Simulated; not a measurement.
Born–Oppenheimer molecular dynamics of C2H4F2N2 (10 atoms, charge 0, multiplicity 1). It goes on from the last frame of an earlier run, with new velocities.

All numbers below come from UKS PBE-D4/STO-3G.

```
ensemble             : NVT, Nosé–Hoover chain
time step            : 1 fs
steps asked          : 212
set temperature      : 2000 K
thermostat           : time constant 300 fs, chain length 1
temperature schedule : 52 steps to 2000 K, then 159 steps to 10 K
seed                 : 109719
```

First frame:

```xyz
10
Properties=species:S:1:pos:R:3
F 0.617 -2.070 0.301
C 0.696 -0.774 -0.222
F 1.843 -0.664 -0.972
N -0.617 -0.267 -0.894
C -0.717 0.786 0.205
N 0.574 0.345 0.929
H -1.360 -1.039 -0.676
H -1.624 0.721 0.847
H -0.628 1.828 -0.191
H 1.278 1.093 0.600
```

Problem. How far do the bonds stretch over the last three quarters of this one trajectory? (Pairs bonded in most of those frames.)

Solution. 
| bond | mean (Å) | spread (Å) | shortest | longest |
| --- | --- | --- | --- | --- |
| F1–C2 | 1.398 | 0.044 | 1.30 | 1.46 |
| C2–F3 | 1.406 | 0.067 | 1.29 | 1.56 |
| C2–N4 | 1.588 | 0.109 | 1.39 | 1.79 |
| C2–N6 | 1.604 | 0.064 | 1.49 | 1.73 |
| N4–C5 | 1.551 | 0.059 | 1.43 | 1.66 |
| N4–H7 | 1.084 | 0.040 | 1.01 | 1.16 |
| C5–N6 | 1.561 | 0.038 | 1.46 | 1.66 |
| C5–H8 | 1.128 | 0.055 | 1.00 | 1.25 |
| C5–H9 | 1.131 | 0.065 | 1.02 | 1.24 |
| N6–H10 | 1.120 | 0.110 | 0.94 | 1.27 |

Mean temperature of the second half: 1089 K. The conserved energy wandered by up to 8.9 meV per atom (net 3.2 meV per atom), which is poor conservation. The schedule's set-point averaged 661 K over the second half and the system 1089 K, so it lags behind the ramp. A run of 0.21 ps of so small a system gives no equilibrium averages. Limits of this set-up: minimal basis.

Run time: 9.5 min on 1 thread of Arm Neoverse V2, with other jobs on the host, peak memory 0.11 GiB.
